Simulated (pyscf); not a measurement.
HO–SiH₂–NH–GaH₂ + H₂ -> H₂N–SiH₂–OH + GaH₃, a four-centre exchange (singlet surface; Ga–N, H–H broken, H–N, Ga–H formed). PySCF, gas phase, ωB97X-D3(BJ)/def2-SVP geometries. Energies in eV from the separated reactants.

Small-basis levels: PySCF, no dispersion term, spherical d functions. AM1 to PM7: differences of heats of formation from MOPAC, which are fitted to 298 K values and so differ in kind from electronic energies by zero-point and thermal terms. GFN2-xTB: tblite. Cost: rough CPU time at the saddle relative to B3LYP/6-31G*+LANL2DZ, from one job on a shared machine.

```csv
level,barrier,reaction energy,cost
HF/STO-3G,2.35,+1.28,0.07
BP86/6-31G*+LANL2DZ,1.00,+0.55,2
PBE/6-31G*+LANL2DZ,0.94,+0.56,2
B3LYP/6-31G*+LANL2DZ,1.18,+0.50,1
PBE/def2-SVP,0.67,+0.39,3
B3LYP/def2-SVP,0.89,+0.30,2
GFN2-xTB,0.83,+0.59,–
AM1,0.61,+0.45,–
PM3,1.86,+2.30,–
ωB97M-D3(BJ)/def2-TZVP,0.91,+0.25,–
```

Against the last row the barrier runs from -0.30 (AM1) to +1.44 eV (HF/STO-3G). At PM3 this geometry lies under one side, so the entry may be no barrier of that level: it is a single point on another level's saddle. ωB97M-D3(BJ)/def2-TZVP has limits of its own. On the product side the descent ends in an adduct with a Ga–N contact, 1.07 eV under the separated species and 1.59 eV under the saddle at ωB97X-D3(BJ)/def2-TZVP. What is counted as broken (Ga–N) persists as a longer contact in the product adduct; parting that adduct is a step of its own. At the saddle there is also a short Ga–H contact that neither side keeps. HO–SiH₂–NH–GaH₂ is closed into a four-membered ring by a dative Ga–O contact. One saddle was located; it need not be the lowest between these sides. In the def2 sets elements up to Kr have no core potential.
